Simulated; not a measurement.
**HBS (hydrogen boron sulfide): levels of theory compared**

We compute a comparison of 5 runs (UHF/STO-3G, UPBE/STO-3G, r2SCAN/STO-3G, RPA@PBE/STO-3G, UCCSD(T)/STO-3G) of HBS (hydrogen boron sulfide). 

The results are computed with an electronic-structure code.

63 further runs of the same task are left out: 8 that didn't finish, 55 set aside as unsound or not needed.

### 1 The structure to begin with

HBS has 3 atoms, charge 0, and is taken as a singlet. As SMILES, `B=S`. The S2–B1 distance was set to 1.997 Å, away from the relaxed value.

Bond lengths: B1–S2 1.997 Å, B1–H3 1.175 Å. Angles: S2–B1–H3 180.0°.

### 2 The energy at UHF/STO-3G (run 1)

The input, in.yaml:

```yaml
crystal:
  periodic: [false, false, false]
  atoms:
    - {symbol: B, position_ang: [-0.148110, -0.055107, 0.516733]}
    - {symbol: S, position_ang: [0.399170, 0.147640, -1.393290]}
    - {symbol: H, position_ang: [-0.469960, -0.173627, 1.640513]}
basis:
  gaussian:
    orbitals: STO-3G
hamiltonian:
  xc: hf
magnetization:
  spin_polarized: true
  initial_magnetization: 0
accuracy: high
```

Command:

```bash
$ dft run in.yaml --threads 1 --pin off --max-ram 3480MiB --events-out events.jsonl --progress --plain --runs-dir runs
```

Output:

```text
Warning: RAYON_NUM_THREADS=1 ignored (pool sized by the plan → 1); use --threads N
Functional definition: HF
  name "HF"
  exchange = exact_x
  correlation = 0
239 factors; integrals over basis functions are off by at most 1.3e-8 eV
mean field evaluation 1: about -11368.3545 eV, gradient 2.3e1 eV
mean field evaluation 2: about -11368.3513 eV, gradient 2.3e1 eV
mean field evaluation 4: about -11373.7744 eV, gradient 2.1e0 eV
mean field evaluation 8: about -11373.8458 eV, gradient 2.7e-2 eV
mean field evaluation 16: about -11373.8735 eV, gradient 1.0e0 eV
mean field evaluation 32: about -11374.5561 eV, gradient 2.4e-4 eV
mean field evaluation 64: about -11374.5529 eV, gradient 2.5e-1 eV
mean field evaluation 96: about -11374.5561 eV, gradient 1.8e-4 eV
mean field evaluation 128: about -11374.5561 eV, gradient 2.9e-2 eV
mean field evaluation 160: about -11374.5578 eV, gradient 3.6e-2 eV
mean field evaluation 192: about -11374.5561 eV, gradient 1.3e-1 eV
mean field evaluation 224: about -11374.5622 eV, gradient 5.9e-1 eV
mean field evaluation 256: about -11374.5561 eV, gradient 2.4e-3 eV
mean field evaluation 288: about -11374.5559 eV, gradient 7.2e-2 eV
mean field evaluation 320: about -11374.5561 eV, gradient 1.2e-3 eV
mean field evaluation 352: about -11374.5561 eV, gradient 2.6e-4 eV
mean field evaluation 384: about -11373.4610 eV, gradient 2.1e-1 eV
mean field evaluation 416: about -11373.8413 eV, gradient 5.6e-3 eV
mean field -11374.55611122 eV, -418.0072271365 hartree, gradient 2.8e-8 eV, S^2 0.865039; 8 other end points of the search recorded, 0 dependent functions left out
reference -11374.55611122 eV, -418.0072271365 hartree; 11, 11 occupied and 4, 4 virtual orbitals, 239 factors
Total energy: -11374.55611122 eV, -418.0072271365 hartree
```

Wall time 1.1 s (1 thread of Arm Neoverse V1, shared host).

### 3 The energy at UPBE/STO-3G (run 2)

The input, molecule.yaml:

```yaml
crystal:
  periodic: [false, false, false]
  atoms:
    - symbol: B
      position_ang: [-0.148110, -0.055107, 0.516733]
    - symbol: S
      position_ang: [0.399170, 0.147640, -1.393290]
    - symbol: H
      position_ang: [-0.469960, -0.173627, 1.640513]
basis:
  gaussian:
    orbitals: STO-3G
magnetization:
  spin_polarized: true
hamiltonian:
  xc: {name: PBE}
accuracy: high
```

Command:

```bash
$ dft run molecule.yaml --threads 1 --pin off --max-ram 3480MiB --events-out events.jsonl --progress --plain --runs-dir runs
```

Output:

```text
Warning: RAYON_NUM_THREADS=1 ignored (pool sized by the plan → 1); use --threads N
Functional definition: PBE
  name "PBE"
  parameter kappa = 0.804
  parameter beta = 0.06672455060314922
  exchange = pbe_x(kappa = kappa, mu = beta*pi^2/3)
  correlation = pbe_c(beta = beta)
239 factors; integrals over basis functions are off by at most 1.3e-8 eV
mean field evaluation 1: about -11389.4838 eV, gradient 1.2e1 eV
mean field evaluation 2: about -11324.5631 eV, gradient 8.4e1 eV
mean field evaluation 4: about -11390.2971 eV, gradient 6.7e0 eV
mean field evaluation 8: about -11390.6243 eV, gradient 1.3e-1 eV
mean field evaluation 16: about -11390.5594 eV, gradient 2.9e-6 eV
mean field -11390.55941632 eV, -418.5953377511 hartree, gradient 6.1e-8 eV, S^2 0.000000; 1 other end points of the search recorded, 0 dependent functions left out
reference -11390.55941782 eV, -418.5953378064 hartree; 11, 11 occupied and 4, 4 virtual orbitals, 239 factors
Total energy: -11390.55941782 eV, -418.5953378064 hartree
```

Run time: 1 s. Hardware: 1 thread of Arm Neoverse V1, shared host; peak memory 0.1 GiB.

### 4 A single-point energy at r2SCAN/STO-3G (run 3)

Changes to in.yaml since step 2:

```diff
@@ -7,9 +7,4 @@
 basis:
-  gaussian:
-    orbitals: STO-3G
-hamiltonian:
-  xc: hf
-magnetization:
-  spin_polarized: true
-  initial_magnetization: 0
+  gaussian: {orbitals: STO-3G}
+hamiltonian: {xc: {name: r2SCAN}}
 accuracy: high
```

Command:

```bash
$ dft run in.yaml --threads 1 --pin off --max-ram 3480MiB --events-out events.jsonl --progress --plain --runs-dir runs
```

Output:

```text
Warning: RAYON_NUM_THREADS=1 ignored (pool sized by the plan → 1); use --threads N
Functional definition: r2SCAN
  name "r2SCAN"
  parameter k0 = 0.174
  parameter k1 = 0.065
  parameter a1 = 4.9479
  exchange = r2scan_x(k0 = k0, k1 = k1, a1 = a1)
  correlation = r2scan_c
239 factors; integrals over basis functions are off by at most 1.3e-8 eV
mean field evaluation 1: about -11394.0426 eV, gradient 2.0e1 eV
mean field evaluation 2: about -11325.6595 eV, gradient 1.2e2 eV
mean field evaluation 4: about -11395.2721 eV, gradient 9.9e0 eV
mean field evaluation 8: about -11395.6409 eV, gradient 5.5e-2 eV
mean field evaluation 16: about -11395.5722 eV, gradient 1.0e-5 eV
mean field -11395.57224787 eV, -418.7795559128 hartree, gradient 7.5e-8 eV, S^2 0.000000; 0 other end points of the search recorded, 0 dependent functions left out
reference -11395.57224816 eV, -418.7795559235 hartree; 11, 11 occupied and 4, 4 virtual orbitals, 239 factors
Total energy: -11395.57224816 eV, -418.7795559235 hartree
```

Wall time 1.5 s (1 thread of Arm Neoverse V1, shared host); peak memory 0.11 GiB.

Run 4 isn't shown in full; the table further down has it.

### 5 The energy at UCCSD(T)/STO-3G (run 5)

The input, input.yaml:

```yaml
crystal:
  periodic: [false, false, false]
  atoms:
    - symbol: B
      position_ang: [-0.148110, -0.055107, 0.516733]
    - symbol: S
      position_ang: [0.399170, 0.147640, -1.393290]
    - symbol: H
      position_ang: [-0.469960, -0.173627, 1.640513]
basis:
  gaussian: {orbitals: STO-3G}
scf: {omitted_lower_state_checks: [cluster_reference, increment]}
accuracy: high
correlation: {method: ccsd_t, frozen_orbitals: {B: 1, H: 0, S: 5}}
magnetization: {spin_polarized: true, initial_magnetization: 0}
```

Command:

```bash
$ dft run input.yaml --threads 1 --pin off --max-ram 3480MiB --events-out events.jsonl --progress --plain --runs-dir runs
```

Output:

```text
Warning: RAYON_NUM_THREADS=1 ignored (pool sized by the plan → 1); use --threads N
[... 21 lines left out ...]
6 core orbitals not correlated: weight in the atoms' cores, before any rotation towards them, 1.000 or more for the frozen orbitals, at most 0.000 for the correlated occupied ones
[... 39 lines left out ...]
Total energy: -11377.79160274 eV, -418.1261292564 hartree
Checks for a lower state left out: cluster_reference, increment
```

It took 0.91 s on 1 thread of Arm Neoverse V1, shared host.

### 6 All runs side by side

| run | level | frozen core orbitals | energy (Eh) | wall time |
| --- | --- | --- | --- | --- |
| 1 | UHF/STO-3G | – | -418.007227 | 1.1 s |
| 2 | UPBE/STO-3G | – | -418.595338 | 1 s |
| 3 | r2SCAN/STO-3G | – | -418.779556 | 1.5 s |
| 4 | RPA@PBE/STO-3G | 6 | -418.178700 | 0.87 s |
| 5 | UCCSD(T)/STO-3G | 6 | -418.126129 | 0.91 s |

### 7 Results

| quantity | value |
| --- | --- |
| run 5: total energy | -418.12613 Eh |
| run 5: correlation energy (6 core orbitals frozen) | -118.9 mEh |
| run 5: (T) correction | -4.89 mEh |
| run 5: ⟨S²⟩ of the reference determinant | 0.865 |
| run 5: T1 diagnostic | 0.163 |

What this shows: Totals of different functionals can't be ranked against each other. In runs 1, 2, 3, 4, 5 the basis is minimal, so the values are rough. Spin contamination of the reference: run 1 ⟨S²⟩ = 0.87, run 5 ⟨S²⟩ = 0.87. Where it is this large, the reference is a mixture of spin states, and values that rest on it are in doubt. All runs together took 5.4 s, the longest 1.5 s.
